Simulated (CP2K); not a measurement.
**GFN1-xTB run of C2H2FNO (SMILES O=C=NCF)**

Aim: the energy difference between two shapes of C2H2FNO at GFN1-xTB, from 2 runs. 

The calculation is run with CP2K 2026.2.

4 further runs of the same task are left out: 4 set aside as unsound or not needed.

## (1) The molecule

C2H2FNO: 7 atoms, total charge 0, spin state singlet. As SMILES, `O=C=NCF`. The coordinates come from a GFN2-xTB relaxation. This is one conformer, not always the lowest.

Bond lengths: O1–C2 1.153 Å, C2–N3 1.193 Å, N3–C4 1.401 Å, C4–F5 1.370 Å, C4–H6 1.100 Å, C4–H7 1.098 Å. Angles: O1–C2–N3 169.8°, C2–N3–C4 144.3°, N3–C4–F5 112.2°, N3–C4–H6 110.2°, N3–C4–H7 109.2°, F5–C4–H6 107.1°, F5–C4–H7 107.3°, H6–C4–H7 110.8°.

## (2) Energy and forces at GFN1-xTB

The input, gas.inp:

```
&FORCE_EVAL
 METHOD QUICKSTEP
 &DFT
  &QS
   METHOD XTB
   EPS_DEFAULT 1.0E-10
   &XTB
    GFN_TYPE TBLITE
    &TBLITE
     METHOD GFN1
    &END TBLITE
    CHECK_ATOMIC_CHARGES F
   &END XTB
  &END QS
  &POISSON
   PERIODIC NONE
   POISSON_SOLVER ANALYTIC
  &END POISSON
  &SCF
   SCF_GUESS ATOMIC
   EPS_SCF 1.0E-06
   MAX_SCF 150
   ADDED_MOS 2
   &DIAGONALIZATION
    ALGORITHM STANDARD
   &END DIAGONALIZATION
   &MIXING
    METHOD DIRECT_P_MIXING
    ALPHA 0.4
   &END MIXING
   &SMEAR ON
    METHOD FERMI_DIRAC
    ELECTRONIC_TEMPERATURE [K] 300
   &END SMEAR
  &END SCF
  &PRINT
   &MOMENTS
    PERIODIC F
    REFERENCE COM
    MAX_MOMENT 1
   &END MOMENTS
   &MO ON
    ENERGIES T
    OCCUPATION_NUMBERS T
    NDIGITS 6
    &EACH
     QS_SCF 0
    &END EACH
    ADD_LAST NUMERIC
   &END MO
   &HIRSHFELD OFF
   &END HIRSHFELD
  &END PRINT
 &END DFT
 &SUBSYS
  &CELL
   ABC 14.2 16 13.9
   PERIODIC NONE
  &END CELL
  &COORD
   O     -0.878970    -2.553770    -0.256130
   C     -0.433360    -1.511200    -0.046930
   N      0.108210    -0.522570     0.342580
   C      0.307660     0.840820     0.088800
   F     -0.579400     1.331420    -0.832190
   H      1.316980     1.008520    -0.314150
   H      0.158880     1.406780     1.018030
  &END COORD
  &TOPOLOGY
   &CENTER_COORDINATES
   &END CENTER_COORDINATES
  &END TOPOLOGY
 &END SUBSYS
 &PRINT
  &FORCES ON
  &END FORCES
 &END PRINT
&END FORCE_EVAL
&GLOBAL
 PROJECT_NAME gas
 RUN_TYPE ENERGY_FORCE
 PRINT_LEVEL MEDIUM
&END GLOBAL
```

Run with:

```bash
$ OMP_NUM_THREADS=1 cp2k.psmp gas.inp > gas.out
```

Standard output:

```text
CP2K| version string:                                       CP2K version 2026.2
[...]
 GLOBAL| Method name                                                        CP2K
[...]
 GLOBAL| Run type                                                   ENERGY_FORCE
[...]
                             - Atoms:                                          7
[...]
                             - Spherical basis functions:                     24
[...]
 Number of electrons:                                                         28
[...]
  *** SCF run converged in    13 steps ***
[...]
  Fermi energy:                                                -0.28484836179255
[...]
 TB_DIPOLE| Moment [Debye]          1.98283497       1.95766973       1.21020312
 TB_DIPOLE| Derivative [a.u.]       0.00000000       0.00000000       0.00000000
[...]
 ENERGY| Total FORCE_EVAL ( QS ) energy [hartree]            -18.330931595555423
 FORCES| Atomic forces [hartree/bohr]
 FORCES|   Atom     x               y               z               |f|
 FORCES|      1 -4.82367721E-03 -1.19310876E-02 -2.48395928E-03   1.31068214E-02
 FORCES|      2  5.46263524E-03  1.59599914E-02  2.56419859E-03   1.70627321E-02
 FORCES|      3 -4.18435990E-03 -1.15760395E-02 -1.42277685E-03   1.23910392E-02
 FORCES|      4  1.90469420E-03  1.23460437E-02 -1.64767498E-03   1.26002971E-02
 FORCES|      5  2.15047332E-03 -6.22592597E-03  3.68342321E-03   7.54680702E-03
 FORCES|      6 -6.59814962E-04  2.67657183E-04  1.02158260E-04   7.19327785E-04
 FORCES|      7  1.50049319E-04  1.15936083E-03 -7.95368943E-04   1.41394629E-03
 FORCES| Sum     5.38577429E-17 -6.08454259E-16 -2.05131051E-16
 FORCES| Total atomic force                                       6.44357036E-16
[...]
```

Run time: 1.4 s. Hardware: 1 thread of Intel Xeon Platinum 8175M at 2.50GHz (Skylake/Cascade Lake), shared host; peak memory 0.19 GiB.

## (3) The distorted shape, same level

The input, calc.inp:

```
&GLOBAL
   PROJECT_NAME calc
   RUN_TYPE ENERGY_FORCE
   PRINT_LEVEL MEDIUM
&END
&FORCE_EVAL
   METHOD QS
   &DFT
      &QS
         METHOD XTB
         EPS_DEFAULT 1.0E-10
         &XTB
            GFN_TYPE TBLITE
            &TBLITE
               METHOD GFN1
            &END
            CHECK_ATOMIC_CHARGES F
         &END
      &END
      &POISSON
         PERIODIC NONE
         POISSON_SOLVER ANALYTIC
      &END
      &SCF
         SCF_GUESS ATOMIC
         EPS_SCF 1.0E-06
         MAX_SCF 150
         ADDED_MOS 2
         &DIAGONALIZATION
            ALGORITHM STANDARD
         &END
         &MIXING
            METHOD DIRECT_P_MIXING
            ALPHA 0.4
         &END
         &SMEAR ON
            METHOD FERMI_DIRAC
            ELECTRONIC_TEMPERATURE [K] 300
         &END
      &END
      &PRINT
         &MOMENTS
            PERIODIC F
            REFERENCE COM
            MAX_MOMENT 1
         &END
         &MO ON
            ENERGIES T
            OCCUPATION_NUMBERS T
            NDIGITS 6
            &EACH
               QS_SCF 0
            &END
            ADD_LAST NUMERIC
         &END
         &HIRSHFELD OFF
         &END
      &END
   &END
   &SUBSYS
      &CELL
         ABC 14.3 16 13.8
         PERIODIC NONE
      &END
      &COORD
         O     -0.935947    -2.506459    -0.285773
         C     -0.265513    -1.469258    -0.117140
         N      0.095452    -0.481884     0.435641
         C      0.239581     0.995760     0.057804
         F     -0.535019     1.312227    -0.732327
         H      1.346854     1.058624    -0.404218
         H      0.159657     1.499165     1.067028
      &END
      &TOPOLOGY
         &CENTER_COORDINATES
         &END
      &END
   &END
   &PRINT
      &FORCES ON
      &END
   &END
&END
```

Run with:

```bash
$ OMP_NUM_THREADS=1 cp2k.psmp -i calc.inp -o calc.out
```

Standard output:

```text
CP2K| version string:                                       CP2K version 2026.2
[...]
 GLOBAL| Method name                                                        CP2K
[...]
 GLOBAL| Run type                                                   ENERGY_FORCE
[...]
                             - Atoms:                                          7
[...]
                             - Spherical basis functions:                     24
[...]
 Number of electrons:                                                         28
[...]
  *** SCF run converged in    16 steps ***
[...]
  Fermi energy:                                                -0.30723718544356
[...]
 TB_DIPOLE| Moment [Debye]          2.25190712       3.59298128       0.44734930
 TB_DIPOLE| Derivative [a.u.]       0.00000000       0.00000000       0.00000000
[...]
 ENERGY| Total FORCE_EVAL ( QS ) energy [hartree]            -18.267789691072533
 FORCES| Atomic forces [hartree/bohr]
 FORCES|   Atom     x               y               z               |f|
 FORCES|      1  7.71868826E-02  9.55318193E-02  7.67155136E-03   1.23056881E-01
 FORCES|      2 -9.27155826E-02 -1.05016913E-01 -5.13825536E-03   1.40182498E-01
 FORCES|      3  1.22661346E-02  3.36425794E-02 -1.12715836E-02   3.75410416E-02
 FORCES|      4  2.02149120E-01 -9.07363076E-02  1.63098285E-01   2.75133413E-01
 FORCES|      5 -1.68695688E-01  6.61023833E-02 -1.60342237E-01   2.41945021E-01
 FORCES|      6 -3.32329003E-02  1.26146607E-03  2.28491151E-02   4.03497090E-02
 FORCES|      7  3.04203354E-03 -7.85027953E-04 -1.68668751E-02   1.71569727E-02
 FORCES| Sum    -1.36609474E-16 -3.82181266E-16 -4.85722573E-17
 FORCES| Total atomic force                                       4.08759015E-16
[...]
```

It took 1.5 s on 1 thread of Intel Xeon Platinum 8175M at 2.50GHz (Skylake/Cascade Lake), shared host; peak memory 0.19 GiB.

## (4) Summary of results

At GFN1-xTB:

```
                                                  quantity         value
                                 first shape: total energy  -18.33093 Eh
    first shape: dipole moment (from atomic charges alone)        3.04 D
                                  first shape: HOMO energy     -12.91 eV
                                  first shape: LUMO energy      -6.86 eV
                                first shape: HOMO–LUMO gap       6.05 eV
                     first shape: largest force on an atom    0.877 eV/Å
                             distorted shape: total energy  -18.26779 Eh
distorted shape: dipole moment (from atomic charges alone)        4.26 D
                              distorted shape: HOMO energy     -12.89 eV
                              distorted shape: LUMO energy      -7.46 eV
                            distorted shape: HOMO–LUMO gap       5.43 eV
                 distorted shape: largest force on an atom   14.148 eV/Å
                    energy change with the atoms displaced      1.718 eV
```

With the atoms displaced the energy rises by 1.72 eV (40 kcal/mol). The first shape isn't relaxed at this level, so the change isn't measured from a minimum. The largest force (first shape) is 0.88 eV/Å: the shape isn't a stationary point for this species at this level. The dipole (first shape) comes from point charges on the atoms alone, without atomic dipoles, so it is partial. The dipole (distorted shape) comes from point charges on the atoms alone, without atomic dipoles, so it is partial.
